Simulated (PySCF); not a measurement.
One molecule, one basis, several functionals.

Compound: C5H7F.
SMILES with atom numbers: `[F:1]/[CH:2]=[CH:3]/[CH:4]1[CH2:5][CH2:6]1` (hydrogens: H7 on C2; H8 on C3; H9 on C4; H10, H11 on C5; H12, H13 on C6)

Torsions of this conformer, `[F:1]/[CH:2]=[CH:3]/[CH:4]1[CH2:5][CH2:6]1`: C2–C3–C4–C5 41°.

PySCF, pcSseg-1 basis, density fitting, gas phase, PBE0-D3(BJ)/def2-SVP geometry. One functional is left out:

| functional | exact exchange (%) | HOMO energy (eV) | LUMO energy (eV) | dipole moment (D) |
| --- | --- | --- | --- | --- |
| B97-D | 0 | -5.54 | -0.58 | 1.732 |
| BLYP | 0 | -5.43 | -0.54 | 1.682 |
| BP86 | 0 | -5.68 | -0.77 | 1.706 |
| LDA | 0 | -5.77 | -0.93 | 1.764 |
| OPBE | 0 | -5.53 | -0.53 | 1.634 |
| PBE | 0 | -5.58 | -0.67 | 1.668 |
| B97-2 | 21 | -6.53 | 0.26 | 1.841 |
| PBE0 | 25 | -6.78 | 0.31 | 1.840 |
| mPW1PW91 | 25 | -6.81 | 0.29 | 1.860 |
| BHandHLYP | 50 | -7.83 | 1.42 | 1.993 |

Q: Predict the row of B3LYP (20 % exact exchange) by straight lines through the other rows, and check it.

A: 
```csv
property,line,computed,computed − line,"B97-2 (21 %), for comparison"
HOMO energy (eV),-6.51,-6.56,-0.05,-6.53
LUMO energy (eV),0.15,0.08,-0.07,0.26
dipole moment (D),1.820,1.830,+0.010,1.841
```

Q: Which of these properties follows the share of exact exchange most closely, and which least?

A: Most closely the HOMO energy, least the dipole moment; the correlations over the tabulated rows are HOMO energy -0.993, LUMO energy 0.986, dipole moment 0.947. The HOMO energy moves by -0.456 eV for every 10 %. Functionals with the same share still differ in their other parts: at 0 % BLYP and LDA differ by 0.34 eV in it.

Timing: 11 timed runs behind this (inputs of 13 atoms) took 11 to 18 s of wall time each (median 14 s), on one thread of Arm Neoverse V1. Of these: BHandHLYP/pcSseg-1 NMR shielding, 11 s; PBE0/pcSseg-1 NMR shielding, 11 s; B3LYP/pcSseg-1 NMR shielding, 11 s; B97-D/pcSseg-1 NMR shielding, 17 s; BLYP/pcSseg-1 NMR shielding, 17 s; BP86/pcSseg-1 NMR shielding, 18 s. The times give a sense of scale, and aren't a controlled comparison. The hosts were shared with other jobs, which can slow a run.
